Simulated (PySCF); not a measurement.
# SiN2H6 (Si(NH2)2H2), step by step, part 2 of 4

PySCF 2.14.0. The steps go on from the part before.

## (3) Vibrational wavenumbers at HF/6-31G (density fitting with cc-pvtz-jkfit) (run 2)

start.xyz reads:

```xyz
9

Si    -0.369202     0.005559    -0.260526
N     -0.518056    -0.031203     1.490536
H     -0.522512    -0.873188     2.019057
H     -0.522133     0.787838     2.053961
N      1.231202     0.020466    -0.987308
H      1.744507     0.854789    -1.156761
H      1.744128    -0.806237    -1.191665
H     -1.032999     1.263612    -0.702905
H     -1.033568    -1.232497    -0.755359
```

calc.py reads:

```python
from pyscf import gto, symm
from pyscf.hessian import thermo

molecule = gto.M(
    atom='start.xyz',
    charge=0,
    spin=0,
    max_memory=1860,
    verbose=4,
    basis='6-31g',
)

mf = molecule.RHF()
mf = mf.density_fit(auxbasis='cc-pvtz-jkfit')
mf.kernel()

e_final = mf.e_tot
print(f'total energy: {e_final:.8f} hartree')
hess = mf.Hessian().kernel()
modes = thermo.harmonic_analysis(molecule, hess)
thermo.dump_normal_mode(molecule, modes)
symm.geom.TOLERANCE = 1e-3  # for the symmetry number
th = thermo.thermo(mf, modes['freq_au'], 298.15, 101325)
thermo.dump_thermo(molecule, th)
```

Command:

```sh
OMP_NUM_THREADS=1 python calc.py
```

The log of the run:

```text
PySCF version 2.14.0

[INPUT] num. atoms = 9
[INPUT] num. electrons = 34
[INPUT] charge = 0
[INPUT] spin (= nelec alpha-beta = 2S) = 0
[INPUT] symmetry False subgroup None
[INPUT] Mole.unit = angstrom
[INPUT] Symbol           X                Y                Z      unit          X                Y                Z       unit  Magmom
[INPUT]  1 Si    -0.369202000000   0.005559000000  -0.260526000000 AA   -0.697690664642   0.010504987526  -0.492322788328 Bohr   0.0
[INPUT]  2 N     -0.518056000000  -0.031203000000   1.490536000000 AA   -0.978983957188  -0.058965124265   2.816704818805 Bohr   0.0
[INPUT]  3 H     -0.522512000000  -0.873188000000   2.019057000000 AA   -0.987404576799  -1.650086175257   3.815464759886 Bohr   0.0
[INPUT]  4 H     -0.522133000000   0.787838000000   2.053961000000 AA   -0.986688370598   1.488798050525   3.881423760538 Bohr   0.0
[INPUT]  5 N      1.231202000000   0.020466000000  -0.987308000000 AA    2.326634584017   0.038675134865  -1.865741720592 Bohr   0.0
[INPUT]  6 H      1.744507000000   0.854789000000  -1.156761000000 AA    3.296640452387   1.615317104291  -2.185961481578 Bohr   0.0
[INPUT]  7 H      1.744128000000  -0.806237000000  -1.191665000000 AA    3.295924246185  -1.523567121491  -2.251920482230 Bohr   0.0
[INPUT]  8 H     -1.032999000000   1.263612000000  -0.702905000000 AA   -1.952085196950   2.387880607714  -1.328297941587 Bohr   0.0
[INPUT]  9 H     -1.033568000000  -1.232497000000  -0.755359000000 AA   -1.953160451114  -2.329081779348  -1.427421635725 Bohr   0.0

nuclear repulsion = 117.051760209299
number of shells = 29
number of NR pGTOs = 114
number of NR cGTOs = 43
basis = 6-31g
ecp = {}

******** <class 'pyscf.df.df_jk.DFRHF'> ********
method = DFRHF
initial guess = minao
damping factor = 0
level_shift factor = 0
DIIS = <class 'pyscf.scf.diis.CDIIS'>
diis_start_cycle = 1
diis_space = 8
diis_damp = 0
SCF conv_tol = 1e-09
SCF conv_tol_grad = None
SCF max_cycles = 50
direct_scf = False
Set gradient conv threshold to 3.16228e-05
Initial guess from minao.
******** <class 'pyscf.df.df.DF'> ********
auxbasis = cc-pvtz-jkfit
init E= -401.336852792102
  HOMO = -0.28078156416913  LUMO = 0.0970308560393938  gap/eV = 10.28080
cycle= 1 E= -401.234352805399  delta_E= 0.102  |g|= 0.304  |ddm|= 2.53
  HOMO = -0.354420646999303  LUMO = 0.181915937004846  gap/eV = 14.59446
cycle= 2 E= -401.258546669826  delta_E= -0.0242  |g|= 0.114  |ddm|= 0.409
  HOMO = -0.388487362779609  LUMO = 0.176334954395637  gap/eV = 15.36960
cycle= 3 E= -401.261816943514  delta_E= -0.00327  |g|= 0.0349  |ddm|= 0.122
  HOMO = -0.379131834347803  LUMO = 0.180713586111305  gap/eV = 15.23417
cycle= 4 E= -401.26215755017  delta_E= -0.000341  |g|= 0.00236  |ddm|= 0.0501
  HOMO = -0.379617149406157  LUMO = 0.180633736985099  gap/eV = 15.24520
cycle= 5 E= -401.262162599069  delta_E= -5.05e-06  |g|= 0.000599  |ddm|= 0.0097
  HOMO = -0.379695704355816  LUMO = 0.180665221220884  gap/eV = 15.24820
cycle= 6 E= -401.262162975442  delta_E= -3.76e-07  |g|= 0.000169  |ddm|= 0.00244
  HOMO = -0.379736905524401  LUMO = 0.18065089169846  gap/eV = 15.24893
cycle= 7 E= -401.262163002181  delta_E= -2.67e-08  |g|= 2.22e-05  |ddm|= 0.000656
  HOMO = -0.379736363699047  LUMO = 0.180653063469454  gap/eV = 15.24897
cycle= 8 E= -401.262163002495  delta_E= -3.14e-10  |g|= 4.44e-06  |ddm|= 5.57e-05
  HOMO = -0.379737275874855  LUMO = 0.180652507487809  gap/eV = 15.24898
Extra cycle  E= -401.262163002506  delta_E= -1.06e-11  |g|= 1.71e-06  |ddm|= 8.31e-06
converged SCF energy = -401.262163002506
total energy: -401.26216300 hartree
Mode                                 0                   1                   2
Irrep
Freq [cm^-1]                       78.8701            304.7370            314.0215
Reduced mass [au]                   1.0138              3.1633              1.0483
Force const [Dyne/A]                0.0037              0.1731              0.0609
Char temp [K]                     113.4765            438.4486            451.8070
Normal mode                   x     y     z       x     y     z       x     y     z
       0  Si                 0.00  0.00  0.00   -0.08  0.00 -0.05    0.00 -0.02 -0.00
       1   N                -0.00 -0.01 -0.00    0.12  0.00 -0.04   -0.00  0.03  0.00
       2   H                -0.48 -0.06 -0.07    0.24  0.00 -0.04   -0.47  0.01 -0.04
       3   H                 0.48 -0.06  0.07    0.24 -0.00 -0.04    0.47  0.01  0.04
       4   N                 0.00  0.01  0.00    0.00 -0.00  0.13    0.00  0.03  0.00
       5   H                -0.22  0.07 -0.43    0.05 -0.01  0.24    0.19 -0.00  0.43
       6   H                 0.22  0.05  0.43    0.05 -0.00  0.24   -0.19  0.02 -0.43
       7   H                 0.08  0.00 -0.11   -0.10 -0.02 -0.07   -0.12 -0.11 -0.09
       8   H                -0.08 -0.00  0.11   -0.10  0.02 -0.07    0.12 -0.12  0.08
Mode                                 3                   4                   5
Irrep
Freq [cm^-1]                      530.3719            588.9552            649.9367
Reduced mass [au]                   1.1613              1.2311              1.4312
Force const [Dyne/A]                0.1925              0.2516              0.3562
Char temp [K]                     763.0871            847.3754            935.1141
Normal mode                   x     y     z       x     y     z       x     y     z
       0  Si                 0.00  0.07  0.00    0.00  0.00 -0.00    0.00 -0.00  0.00
       1   N                -0.00 -0.02 -0.00    0.08 -0.00  0.01    0.10  0.00 -0.05
       2   H                 0.09 -0.16 -0.21   -0.45 -0.00 -0.00   -0.40 -0.00 -0.07
       3   H                -0.09 -0.17  0.20   -0.45  0.01 -0.00   -0.40  0.01 -0.07
       4   N                -0.00 -0.02 -0.00   -0.04  0.00 -0.07   -0.01 -0.00  0.11
       5   H                 0.17 -0.16 -0.15    0.15 -0.01  0.42   -0.20  0.01 -0.36
       6   H                -0.17 -0.17  0.15    0.15 -0.00  0.42   -0.20  0.00 -0.36
       7   H                -0.38 -0.24 -0.27   -0.01 -0.00  0.02   -0.04 -0.02 -0.03
       8   H                 0.38 -0.25  0.26   -0.01 -0.00  0.02   -0.04  0.02 -0.03
Mode                                 6                   7                   8
Irrep
Freq [cm^-1]                      796.7678            805.7502            907.8719
Reduced mass [au]                   1.0350              3.7813              4.9539
Force const [Dyne/A]                0.3871              1.4464              2.4057
Char temp [K]                    1146.3715           1159.2952           1306.2255
Normal mode                   x     y     z       x     y     z       x     y     z
       0  Si                -0.00 -0.00 -0.00   -0.07  0.00 -0.05   -0.07 -0.00  0.09
       1   N                -0.00 -0.03 -0.00    0.01 -0.00  0.15    0.01  0.00 -0.13
       2   H                -0.12  0.17  0.31   -0.11 -0.01  0.15   -0.01  0.00 -0.14
       3   H                 0.12  0.18 -0.30   -0.11 -0.00  0.15   -0.01  0.00 -0.14
       4   N                 0.00  0.03  0.00    0.14  0.00 -0.04    0.12  0.00 -0.05
       5   H                 0.25 -0.17 -0.22    0.10  0.01 -0.15    0.14  0.00 -0.04
       6   H                -0.25 -0.18  0.21    0.10  0.00 -0.15    0.14  0.00 -0.04
       7   H                -0.26 -0.01  0.37   -0.15 -0.07 -0.11   -0.11 -0.00  0.16
       8   H                 0.26  0.01 -0.37   -0.15  0.08 -0.11   -0.11 -0.00  0.16
Mode                                 9                  10                  11
Irrep
Freq [cm^-1]                      964.8089           1005.1875           1024.8011
Reduced mass [au]                   1.1382              1.1642              1.1434
Force const [Dyne/A]                0.6242              0.6931              0.7075
Char temp [K]                    1388.1451           1446.2410           1474.4606
Normal mode                   x     y     z       x     y     z       x     y     z
       0  Si                 0.05 -0.00  0.03   -0.04 -0.00  0.05   -0.00  0.00  0.00
       1   N                -0.02  0.00 -0.02    0.02  0.00 -0.01    0.00  0.07  0.00
       2   H                 0.04  0.00 -0.02    0.01 -0.00 -0.01   -0.03 -0.11 -0.27
       3   H                 0.04 -0.00 -0.02    0.01  0.00 -0.01    0.03 -0.12  0.27
       4   N                -0.03  0.00 -0.01   -0.00  0.00 -0.02   -0.00 -0.07 -0.00
       5   H                -0.01 -0.00  0.05    0.01 -0.00 -0.01   -0.27  0.11  0.06
       6   H                -0.01 -0.00  0.05    0.01  0.00 -0.01    0.27  0.12 -0.06
       7   H                -0.44 -0.37 -0.32    0.38  0.01 -0.53   -0.29 -0.01  0.41
       8   H                -0.44  0.39 -0.30    0.38  0.01 -0.53    0.29  0.01 -0.41
Mode                                12                  13                  14
Irrep
Freq [cm^-1]                     1037.0161           1773.4996           1775.3206
Reduced mass [au]                   1.3934              1.1053              1.1013
Force const [Dyne/A]                0.8829              2.0483              2.0450
Char temp [K]                    1492.0352           2551.6711           2554.2910
Normal mode                   x     y     z       x     y     z       x     y     z
       0  Si                -0.00 -0.06 -0.00   -0.00 -0.00  0.00   -0.00  0.00 -0.00
       1   N                 0.00  0.08  0.00    0.00  0.00 -0.06    0.00  0.00 -0.06
       2   H                 0.04 -0.15 -0.35   -0.01  0.27  0.39   -0.02  0.27  0.39
       3   H                -0.04 -0.17  0.35   -0.01 -0.28  0.38   -0.02 -0.28  0.38
       4   N                 0.00  0.08  0.00    0.05  0.00 -0.02   -0.05 -0.00  0.02
       5   H                 0.32 -0.16 -0.16   -0.36  0.27  0.15    0.36 -0.27 -0.15
       6   H                -0.32 -0.16  0.15   -0.36 -0.28  0.14    0.36  0.28 -0.14
       7   H                 0.17  0.08  0.12    0.00  0.00 -0.01    0.01 -0.02  0.01
       8   H                -0.17  0.09 -0.12    0.00  0.00 -0.01    0.01  0.02  0.01
Mode                                15                  16                  17
Irrep
Freq [cm^-1]                     2275.7147           2280.9814           3826.4100
Reduced mass [au]                   1.0270              1.0530              1.0480
Force const [Dyne/A]                3.1336              3.2278              9.0406
Char temp [K]                    3274.2468           3281.8244           5505.3521
Normal mode                   x     y     z       x     y     z       x     y     z
       0  Si                -0.02  0.00 -0.02   -0.00 -0.04 -0.00    0.00 -0.00  0.00
       1   N                 0.00 -0.00  0.00   -0.00 -0.00 -0.00    0.00  0.00 -0.04
       2   H                -0.01 -0.01 -0.01    0.00 -0.00  0.00   -0.00 -0.42  0.25
       3   H                -0.01  0.01 -0.01   -0.00 -0.00 -0.00   -0.00  0.41  0.27
       4   N                 0.00 -0.00  0.00   -0.00 -0.00 -0.00   -0.04 -0.00  0.01
       5   H                -0.01  0.01 -0.00   -0.00 -0.00 -0.00    0.24  0.41 -0.08
       6   H                -0.01 -0.01 -0.00    0.00 -0.00  0.00    0.24 -0.41 -0.10
       7   H                 0.31 -0.59  0.20   -0.31  0.58 -0.21    0.00 -0.00  0.00
       8   H                 0.31  0.58  0.23    0.31  0.57  0.23    0.00  0.00  0.00
Mode                                18                  19                  20
Irrep
Freq [cm^-1]                     3826.7441           3942.9799           3943.3186
Reduced mass [au]                   1.0482              1.0979              1.0980
Force const [Dyne/A]                9.0437             10.0567             10.0597
Char temp [K]                    5505.8328           5673.0702           5673.5576
Normal mode                   x     y     z       x     y     z       x     y     z
       0  Si                -0.00 -0.00  0.00    0.00  0.00  0.00    0.00  0.00  0.00
       1   N                 0.00  0.00 -0.04    0.00  0.06  0.00    0.00  0.06  0.00
       2   H                -0.00 -0.42  0.25   -0.00 -0.40  0.26   -0.00 -0.40  0.26
       3   H                -0.00  0.41  0.26    0.00 -0.39 -0.28    0.00 -0.38 -0.27
       4   N                 0.04  0.00 -0.01   -0.00 -0.06 -0.00    0.00  0.06  0.00
       5   H                -0.24 -0.42  0.08    0.25  0.39 -0.08   -0.25 -0.40  0.08
       6   H                -0.24  0.42  0.10   -0.25  0.39  0.10    0.25 -0.39 -0.10
       7   H                -0.00 -0.00  0.00   -0.00 -0.00  0.00    0.00 -0.00  0.00
       8   H                -0.00 -0.00  0.00    0.00 -0.00 -0.00   -0.00 -0.00 -0.00
temperature 298.1500 [K]
pressure 101325.00 [Pa]
Rotational constants [GHz] 22.48607 5.88015 5.23308
Symmetry number 2
Zero-point energy (ZPE) 0.07439 [Eh]   195314.681 [J/mol]
                           tot       elec      trans        rot        vib
Entropy [J/mol/K]       291.108      0.000    160.248     93.213     37.647
Cv [J/mol/K]             74.189      0.000     12.472     12.472     49.245
Cp [J/mol/K]             82.503      0.000     20.786     12.472     49.245
Internal energy [J/mol]                      3718.434   3718.434 201752.136
Internal energy [Eh]   -401.18249  -401.26216
Enthalpy [J/mol]                             6197.391   3718.434 201752.136
Enthalpy [Eh]          -401.18154
Gibbs free energy [J/mol]                  -41580.460 -24072.998 190527.644
Gibbs free energy [Eh] -401.21460
```

It took 14 s on 1 thread of AMD EPYC (Zen 3), shared host; peak memory 0.27 GiB.

(Continued in part 3 of 4.)
